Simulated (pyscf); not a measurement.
# Four-centre exchange: silane (SiH₄) + fluorine (F–F) → F–SiH₃ + hydrogen fluoride (HF)

Gas phase, singlet surface, charge 0. Bonds broken: Si1–H2, F6–F7. Bonds formed: Si1–F6, H2–F7. Single points on ωB97X-D3(BJ)/def2-SVP structures (PySCF, gas phase).

Transition state (Å):

```xyz
7

Si     0.0284     0.3285    -0.3717
H     -0.5392    -0.1726     1.1564
H      0.7247     1.5146     0.2195
H     -1.0513     0.7761    -1.2741
H      1.0188    -0.5981    -0.9556
F     -1.8120    -2.4436    -0.3767
F     -1.0585    -1.1242     0.4239
```

One imaginary mode, 636i cm⁻¹; descent along it reached the two sides named.

```csv
bond,change,reactant side (Å),saddle,product side
Si1–H2,breaks,1.490,1.705,3.1
F6–F7,breaks,1.381,1.717,3.1
Si1–F6,forms,3.6,3.3,1.621
H2–F7,forms,3.1,1.308,0.924
```

Electronic energies relative to the separated reactants (kJ/mol):

| level | barrier | reaction energy | reverse barrier |
|---|---|---|---|
| ωB97X-D3(BJ)/def2-TZVP | 88.4 | -643.4 | 731.8 |
| PBE/def2-TZVP | -25.9 | -612.7 | 586.8 |
| r²SCAN/def2-TZVP | -5.8 | -641.7 | 635.9 |
| B3LYP-D3(BJ)/def2-TZVP | 26.0 | -641.8 | 667.8 |
| PBE0-D3(BJ)/def2-TZVP | 40.0 | -643.8 | 683.8 |
| M06-2X/def2-TZVP | 86.3 | -676.6 | 762.9 |
| ωB97M-D3(BJ)/def2-TZVP | 76.1 | -650.0 | 726.1 |
| HF/def2-TZVP | 248.5 | -702.4 | 950.9 |

With ωB97M-D3(BJ)/def2-TZVP energies and thermal terms (ideal gas, 1 atm, RRHO with modes under 100 cm⁻¹ raised to 100, one conformer, R ln 2 for chiral ones without a mode under 150 cm⁻¹), in kJ/mol:

```
T (K)   ΔH‡    ΔG‡      ΔH      ΔG
-----  ----  -----  ------  ------
298    72.2  103.2  -641.3  -643.0
600    74.0  134.1  -640.6  -645.0
900    76.1  163.7  -640.6  -647.3
1200   78.0  192.6  -641.2  -649.4
```

At PBE, r²SCAN this geometry lies under the reactants; that is no barrier but a single point on another level's saddle. Those levels' own saddles were not sought. At the saddle there is also a short F–Si contact that neither side keeps. One saddle was located; it need not be the lowest between these sides. At ωB97X-D3(BJ), the closed-shell solution at the saddle is unstable to symmetry breaking, while those of both reactants and both products are stable. A spin-polarised, radical-like solution thus lies lower at this geometry. The barriers and ΔH‡ and ΔG‡ above are for the closed-shell solution only and don't describe the lowest path; the reaction energies don't involve the saddle. In Hartree–Fock, though, closed-shell F₂ is itself unstable to symmetry breaking, so the reaction energy in the HF row also holds for the closed-shell solution only.
